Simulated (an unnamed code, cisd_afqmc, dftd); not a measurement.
Reaction: CH5N (SMILES CN) + H+ → CH6N+ (SMILES C[NH3+])
Each species at its own B3LYP-D3(BJ)/def2-TZVP minimum (unnamed code).

Wanted: proton affinity (enthalpy at 298 K, B3LYP-D3(BJ) rigid-rotor harmonic-oscillator terms), positive where energy is released, in kcal/mol. Open shells are spin-unrestricted; no spin-orbit coupling. Cores are frozen in correlated methods. Rows without X2C or -DK are non-relativistic. AFQMC is phaseless with a CISD trial state; ± is one standard error, without the phaseless bias. Outlying blocks are dropped, and bars are widened where a walk drifts. Over all cases where full CI ran beside it in this data, AFQMC minus full CI had a median of +0.1 mEh and passed +0.4 mEh in a tenth of the cases. CBS(X,Y): correlation extrapolated as X^-3, Hartree-Fock from the larger set (Q,5: extrapolated as (X+1)exp(-9√X)). A bracket is a step between two methods taken in the basis named. The functionals are non-relativistic, so their misses hold any scalar relativity. Double hybrids freeze cores in their MP2 part. 'core' is core correlation in cc-pwCVTZ, 'X2C' scalar relativity in cc-pVTZ-DK, both at CCSD(T).

From measured enthalpies of formation at 298 K: 215.0 kcal/mol (Active Thermochemical Tables 1.112 (ions: stationary electron), as tabulated in the package chemicals). The calculations leave out spin-orbit terms.

| level | program | proton affinity (kcal/mol) | error against that value |
|---|---|---|---|
| HF/cc-pVDZ | unnamed code | 221.6 | 6.6 |
| HF/cc-pV5Z | unnamed code | 219.8 | 4.8 |
| r2SCAN-D3(BJ)/def2-TZVPD | unnamed code + dftd3 | 215.2 | 0.2 |
| B3LYP-D3(BJ)/def2-TZVPD | unnamed code + dftd3 | 214.8 | -0.2 |
| PBE0/def2-TZVPD | unnamed code | 215.2 | 0.2 |
| wB97X-V/def2-TZVPD | unnamed code | 215.3 | 0.3 |
| B2GP-PLYP/def2-TZVPD | unnamed code | 214.1 | -0.9 |
| MP2/cc-pVQZ | unnamed code | 214.6 | -0.4 |
| CCSD/cc-pVQZ | unnamed code | 217.0 | 2.0 |
| CCSD(T)/cc-pVQZ | unnamed code | 216.0 | 1.0 |
| CCSD(T)/cc-pV5Z | unnamed code | 215.3 | 0.3 |
| CCSDT(Q)/cc-pVDZ | unnamed code | 221.3 | 6.3 |
| AFQMC/CISD/cc-pVDZ | cisd_afqmc | 221.0 ± 0.4 | 6.0 |
| CCSD(T)/CBS(cc-pVQZ,cc-pV5Z) + [AFQMC/CISD - CCSD(T)]/cc-pVDZ + core + X2C | unnamed code + cisd_afqmc | 214.4 ± 0.4 | -0.6 |
| CCSD(T)/CBS(cc-pVQZ,cc-pV5Z) + [CCSDT(Q) - CCSD(T)]/cc-pVDZ + core + X2C | unnamed code | 214.7 | -0.3 |
